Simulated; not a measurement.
Two isomers of C3H4F2: A = `C=C(F)CF`, B = `C/C(F)=C\F`.

Gas-phase electronic energies from the program, PBE0-D4/def2-TZVP geometries. CBS: MP2 limit from def2 TZ/QZ plus the TZ coupled-cluster correction, frozen cores. DFT in def2-TZVPP. B3LYP here is the variant with VWN-RPA as its local correlation; programs differ in this. Each species was taken in one conformer, which may not be the lowest.

Q: Which is lower in electronic energy at CCSD(T)/CBS, and by how much? (Estimate.)

A: Computed: A, by 2.7 kJ/mol.

Q: Give E(B) − E(A) in kJ/mol with HF/def2-TZVPP, CCSD/def2-TZVPP, PBE0-D4, B3LYP-D4, B2PLYP, MP2/def2-TZVPP, ωB97M-V. (Estimate.)

A: Computed: HF/def2-TZVPP 8.8, CCSD/def2-TZVPP 3.6, PBE0-D4 -2.3, B3LYP-D4 -0.3, B2PLYP 1.3, MP2/def2-TZVPP 2.6, ωB97M-V 0.5. The order is the other way round with PBE0-D4.

Q: Does the order hold for the free energy at 298.15 K (harmonic terms from PBE0-D4)? (Best estimate.)

A: the program gave: Too close to call: G(B) − G(A) = +1.4 kJ/mol, for one conformer each.

Largest T1 diagnostic: 0.012.

From BLYP to BHLYP (50 % exact exchange), in def2-TZVPP and without D4, E(B) − E(A) moves by +5.4 kJ/mol. At CCSD(T), def2-SVP lies −4.5 kJ/mol from the extrapolated value and def2-TZVPP −0.1 kJ/mol.

Wall times of runs on species here (9 atoms): PBE0-D4/def2-TZVPP single point (2 runs), 2.6 to 3 s each; CCSD(T)/def2-SVP single point (2 runs), 4.8 to 6 s each; PBE0-D4/def2-TZVP relaxation (2 runs), 16 to 28 s each; CCSD(T)/def2-TZVPP single point (2 runs), 1.7 to 2.6 min each. They ran on 2 threads (processor not recorded). The program was a development build.
